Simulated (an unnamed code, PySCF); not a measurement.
System: C$_{6}$H$_{7}$N, net charge 0, singlet state. 
Structure (B3LYP-D3(BJ)/def2-TZVP (unnamed code) minimum search):
```xyz
14

C     -2.3183     0.5908     0.0595
C     -0.8602     0.2316     0.0234
C      0.1377     1.1989     0.1252
C      1.4685     0.8144     0.0863
C      1.7676    -0.5362    -0.0543
N      0.8327    -1.4784    -0.1535
C     -0.4416    -1.0912    -0.1142
H     -2.5777     1.2718    -0.7543
H     -2.5793     1.0892     0.9959
H     -2.9442    -0.2967    -0.0336
H     -0.1282     2.2441     0.2340
H      2.2633     1.5446     0.1632
H      2.7983    -0.8727    -0.0885
H     -1.1827    -1.8810    -0.1973
```
Unstable Hartree-Fock reference: Cc1cccnc1.

Wanted: enthalpy of formation at 298 K (from the atomisation energy, B3LYP-D3(BJ)/def2-TZVP harmonic zero-point and thermal terms from PySCF, and the atoms' enthalpies of formation in the G2/97 table; no spin-orbit terms, and no core term in the frozen-core levels), in kcal/mol. Valence correlation only, unless marked. UHF or UKS for open shells. Spin-orbit coupling is left out. Non-relativistic. The coupled-cluster limit lacks core correlation, which all-electron functionals hold. CBS(X,Y): correlation extrapolated as X^-3; Hartree-Fock from the larger set. The bracket is a focal-point correction in the basis named.

```tsv
level	program	enthalpy of formation at 298 K (kcal/mol)	minus last row
SVWN5/def2-TZVPD	unnamed code	-215.9	-247.0
PBE-D3(BJ)/def2-TZVPD	unnamed code + dftd3	-32.7	-63.8
B97M-V/def2-TZVPD	unnamed code	20.7	-10.4
PBE0/STO-3G	unnamed code	-203.3	-234.4
PBE0/def2-SVP	unnamed code	-12.0	-43.1
PBE0/def2-TZVP	unnamed code	8.3	-22.8
HSE06-D4/def2-TZVPD	unnamed code + dftd4	-0.3	-31.4
RPA@PBE/cc-pVTZ	unnamed code	137.7	106.6
MP2/aug-cc-pVDZ	unnamed code	91.3	60.2
SCS-MP2/6-31G*	unnamed code	135.1	104.0
CCSD(T)/aug-cc-pVTZ	unnamed code	62.5	31.4
RI-MP2/CBS(aug-cc-pVTZ,aug-cc-pVQZ)+[CCSD(T)-MP2]/aug-cc-pVTZ	unnamed code	30.3	-0.8
RI-MP2/CBS(cc-pVTZ,cc-pVQZ)+[CCSD(T)-MP2]/cc-pVTZ	unnamed code	30.1	-1.0
RI-MP2/CBS(cc-pVTZ,cc-pVQZ)+[CCSD(T)-MP2]/cc-pVQZ	unnamed code	30.8	-0.3
CCSD(T)/CBS(cc-pVTZ,cc-pVQZ)	unnamed code	31.1	0.0
```
